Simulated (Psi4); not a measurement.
# C2H5O (ethoxy radical): UM06-2X/aug-cc-pVDZ

What is the vertical doublet–quartet gap of C2H5O (ethoxy radical) at UM06-2X/aug-cc-pVDZ? 

The calculation is run with Psi4 1.11.

2 further runs of the same task are left out: 2 set aside as unsound or not needed.

## (1) Starting point

C2H5O: 8 atoms, total charge 0, spin state doublet. SMILES: `CC[O]`. The coordinates come from a PBE0-D4/def2-TZVP relaxation.

Bond lengths: C1–C2 1.515 Å, C2–O3 1.356 Å, C1–H4 1.093 Å, C1–H5 1.092 Å, C1–H6 1.092 Å, C2–H7 1.108 Å, C2–H8 1.108 Å. Some angles: C1–C2–O3 115.9°, C1–C2–H7 111.7°, C1–C2–H8 111.7°, O3–C2–H7 107.2°, O3–C2–H8 107.0°, C2–C1–H4 110.8°, C2–C1–H5 110.5°, C2–C1–H6 110.5°, H7–C2–H8 102.4°, H4–C1–H5 108.4°.

## (2) Energy and forces at UM06-2X/aug-cc-pVDZ

job.json reads:

```json
{
  "schema_name": "qcschema_input",
  "schema_version": 1,
  "molecule": {
    "schema_name": "qcschema_molecule",
    "schema_version": 2,
    "symbols": ["C", "C", "O", "H", "H", "H", "H", "H"],
    "geometry": [-0.84810908, 1.12268629, -0.49983256, 0.74228442, -1.05938047, 0.45315632, 3.16812585, -0.49775386, 1.05824663, -2.76788185, 0.49756489, -0.93579238, -0.02059801, 1.92468606, -2.21097957, -0.95582347, 2.61197945, 0.92350916, 0.79784237, -2.63560103, -0.92407607, -0.11584021, -1.96399236, 2.13557949],
    "molecular_charge": 0,
    "molecular_multiplicity": 2,
    "fix_symmetry": "c1"
  },
  "driver": "gradient",
  "model": {
    "method": "m06-2x",
    "basis": "aug-cc-pVDZ"
  },
  "keywords": {
    "reference": "uks",
    "puream": true,
    "e_convergence": 1e-09,
    "d_convergence": 1e-08,
    "scf_type": "pk",
    "dft_radial_points": 99,
    "dft_spherical_points": 590,
    "maxiter": 100
  }
}
```

The run is started by

```bash
$ psi4 --qcschema job.json -n 1 --memory 1600MB
```

stdout, shortened:

```text
[...]
  Running in c1 symmetry.
[...]
  Nuclear repulsion =   74.512142631018435
[...]
  Multiplicity = 2
[...]
  Nalpha       = 13
  Nbeta        = 12
[...]
    Number of basis functions: 114
[...]
   @UKS iter   1:  -154.09109305547278   -4.39649e-01   5.50907e-03 ADIIS/DIIS
[...]
   @UKS iter  18:  -154.31254142241644   -6.50857e-12   3.28950e-09 DIIS
[...]
   @S^2 Observed:                7.546344050E-01
[...]
    Orbital Energies [Eh]
    ---------------------
    Alpha Occupied:
       1A    -19.686434     2A    -10.606210     3A    -10.543646
       4A     -1.162923     5A     -0.847029     6A     -0.706364
       7A     -0.578547     8A     -0.544931     9A     -0.502665
      10A     -0.464495    11A     -0.450829    12A     -0.384326
      13A     -0.363279
    Alpha Virtual:
      14A     -0.002596    15A      0.015432    16A      0.016988
      17A      0.025621    18A      0.047510    19A      0.064356
      20A      0.070073    21A      0.093009    22A      0.094976
      23A      0.113074    24A      0.123295    25A      0.124570
[...]
  @UKS Final Energy:  -154.31254142241644
   => Energetics <=
    Nuclear Repulsion Energy =             74.5121426310184347
    One-Electron Energy =                -356.1805479080567238
    Two-Electron Energy =                 137.5556000017469671
    DFT Exchange-Correlation Energy =     -10.1997361471251171
    Empirical Dispersion Energy =           0.0000000000000000
    VV10 Nonlocal Energy =                  0.0000000000000000
    Total Energy =                       -154.3125414224164444
[...]
 Multipole Moments:
 ------------------------------------------------------------------------------------
     Multipole            Electronic (a.u.)      Nuclear  (a.u.)        Total (a.u.)
 ------------------------------------------------------------------------------------
 L = 1.  Multiply by 2.5417464519 to convert [e a0] to [Debye]
 Dipole X            :          3.2836241           -4.0648716           -0.7812475
 Dipole Y            :         -0.7775429            0.5872800           -0.1902629
 Dipole Z            :          1.1535424           -1.3453844           -0.1918420
 Magnitude           :                                                    0.8266505
[...]
  -Total Gradient:
     Atom            X                  Y                   Z
    ------   -----------------  -----------------  -----------------
       1        0.000079658936    -0.001791274792     0.000442983155
       2        0.008280522878     0.004803301985     0.001440018933
       3       -0.008823421632    -0.002766004626    -0.002033744676
       4        0.002550484408     0.001547201021     0.000424715886
       5       -0.001630083239    -0.000928549361     0.002643365595
       6       -0.000090676717    -0.002084114554    -0.002530830954
       7       -0.000743168316     0.001002829570     0.001610775373
       8        0.000351037500     0.000210302980    -0.002003785627
[...]
```

The result, in JSON:

```text
{
 "driver": "gradient",
 "model": {
  "method": "m06-2x",
  "basis": "aug-cc-pVDZ"
 },
 "success": true,
 "return_result": [7.965893626988782e-05, -0.0017912747923528698, 0.0004429831549545432, 0.008280522877848591, 0.004803301984943671, 0.001440018933183726, -0.008823421631676626, -0.002766004626421771, -0.0020337446759439576, 0.0025504844080552203, 0.0015472010208765555, 0.0004247158864903386, -0.0016300832386766245, -0.0009285493606185982, 0.0026433655952020213, -9.067671671392566e-05, -0.00208411455440638, -0.00253083095386631, -0.0007431683164338258, 0.001002829569936796, 0.0016107753726170085, 0.0003510375003352578, 0.00021030297989407115, -0.0020037856268837057],
 "properties": {
  "calcinfo_nbasis": 114,
  "calcinfo_nmo": 114,
  "calcinfo_nalpha": 13,
  "calcinfo_nbeta": 12,
  "calcinfo_natom": 8,
  "nuclear_repulsion_energy": 74.51214263101843,
  "return_energy": -154.31254142241644,
  "return_gradient": [7.965893626988782e-05, -0.0017912747923528698, 0.0004429831549545432, 0.008280522877848591, 0.004803301984943671, 0.001440018933183726, -0.008823421631676626, -0.002766004626421771, -0.0020337446759439576, 0.0025504844080552203, 0.0015472010208765555, 0.0004247158864903386, -0.0016300832386766245, -0.0009285493606185982, 0.0026433655952020213, -9.067671671392566e-05, -0.00208411455440638, -0.00253083095386631, -0.0007431683164338258, 0.001002829569936796, 0.0016107753726170085, 0.0003510375003352578, 0.00021030297989407115, -0.0020037856268837057],
  "scf_one_electron_energy": -356.1805479080567,
  "scf_two_electron_energy": 137.55560000174697,
  "scf_xc_energy": -10.199736147125117,
  "scf_dipole_moment": [-0.781247532476085, -0.19026294054342907, -0.19184200312391075],
  "scf_total_energy": -154.31254142241644,
  "scf_total_gradient": [7.965893626988782e-05, -0.0017912747923528698, 0.0004429831549545432, 0.008280522877848591, 0.004803301984943671, 0.001440018933183726, -0.008823421631676626, -0.002766004626421771, -0.0020337446759439576, 0.0025504844080552203, 0.0015472010208765555, 0.0004247158864903386, -0.0016300832386766245, -0.0009285493606185982, 0.0026433655952020213, -9.067671671392566e-05, -0.00208411455440638, -0.00253083095386631, -0.0007431683164338258, 0.001002829569936796, 0.0016107753726170085, 0.0003510375003352578, 0.00021030297989407115, -0.0020037856268837057],
  "scf_iterations": 18
 }
}
```

Run time: 2.5 min. Hardware: 1 thread of Intel Xeon 6975P-C (Granite Rapids), shared host; peak memory 0.69 GiB.

## (3) The quartet: the energy at UM06-2X/aug-cc-pVDZ

job.dat reads:

```
memory 1600 mb

molecule molecule1 {
  0 4
  C     -0.448800     0.594100    -0.264500
  C      0.392800    -0.560600     0.239800
  O      1.676500    -0.263400     0.560000
  H     -1.464700     0.263300    -0.495200
  H     -0.010900     1.018500    -1.170000
  H     -0.505800     1.382200     0.488700
  H      0.422200    -1.394700    -0.489000
  H     -0.061300    -1.039300     1.130100
  symmetry c1
  no_reorient
  no_com
}

set basis aug-cc-pVDZ
set reference uks
set puream true
set e_convergence 1e-09
set d_convergence 1e-08
set scf_type pk
set dft_radial_points 99
set dft_spherical_points 590
set maxiter 100

result, w = energy("m06-2x", return_wfn=True)
```

The run is started by

```bash
$ psi4 -n 1 job.dat job.out
```

job.out, shortened:

```text
[...]
  Running in c1 symmetry.
[...]
  Nuclear repulsion =   74.512142623953608
[...]
  Multiplicity = 4
[...]
  Nalpha       = 14
  Nbeta        = 11
[...]
    Number of basis functions: 114
[...]
   @UKS iter   1:  -153.82113299233387   -1.69689e-01   5.72419e-03 DIIS/ADIIS
[...]
   @UKS iter  17:  -154.05840342714197   -4.68958e-12   4.04147e-09 DIIS
[...]
   @S^2 Observed:                3.763077265E+00
[...]
    Orbital Energies [Eh]
    ---------------------
    Alpha Occupied:
       1A    -19.928315     2A    -10.713811     3A    -10.629175
       4A     -1.363237     5A     -0.955219     6A     -0.821686
       7A     -0.721094     8A     -0.714529     9A     -0.668662
      10A     -0.572840    11A     -0.535340    12A     -0.521555
      13A     -0.492604    14A     -0.101030
    Alpha Virtual:
      15A     -0.004535    16A      0.001591    17A      0.008207
      18A      0.042270    19A      0.043955    20A      0.054407
      21A      0.080405    22A      0.084671    23A      0.096495
      24A      0.104924    25A      0.111288    26A      0.120591
[...]
  @UKS Final Energy:  -154.05840342714197
   => Energetics <=
    Nuclear Repulsion Energy =             74.5121426239536078
    One-Electron Energy =                -353.0485096932277429
    Two-Electron Energy =                 134.5578141075883991
    DFT Exchange-Correlation Energy =     -10.0798504654562198
    Empirical Dispersion Energy =           0.0000000000000000
    VV10 Nonlocal Energy =                  0.0000000000000000
    Total Energy =                       -154.0584034271419682
[...]
 Multipole Moments:
 ------------------------------------------------------------------------------------
     Multipole            Electronic (a.u.)      Nuclear  (a.u.)        Total (a.u.)
 ------------------------------------------------------------------------------------
 L = 1.  Multiply by 2.5417464519 to convert [e a0] to [Debye]
 Dipole X            :        -21.4161790           21.6477576            0.2315786
 Dipole Y            :          4.6209506           -3.1675589            1.4533916
 Dipole Z            :         -7.4251360            7.1741563           -0.2509798
 Magnitude           :                                                    1.4929725
[...]
```

It took 2.1 min on 1 thread of Intel Xeon 6975P-C (Granite Rapids), shared host; peak memory 0.69 GiB.

## (4) What came out

At UM06-2X/aug-cc-pVDZ:

```
                                        quantity          value
                           doublet: total energy  -154.31254 Eh
                          doublet: dipole moment         2.10 D
     doublet: HOMO energy (highest over α and β)       -9.21 eV
      doublet: LUMO energy (lowest over α and β)       -2.22 eV
                                   doublet: ⟨S²⟩          0.755
               doublet: largest force on an atom     0.498 eV/Å
                           quartet: total energy  -154.05840 Eh
                          quartet: dipole moment         3.79 D
     quartet: HOMO energy (highest over α and β)       -2.75 eV
                                   quartet: ⟨S²⟩          3.763
vertical energy of the quartet above the doublet       6.915 eV
```

In words: At this shape the quartet lies 6.92 eV (159 kcal/mol) above the doublet. The largest force (doublet) is 0.50 eV/Å: the shape isn't a stationary point for this species at this level.
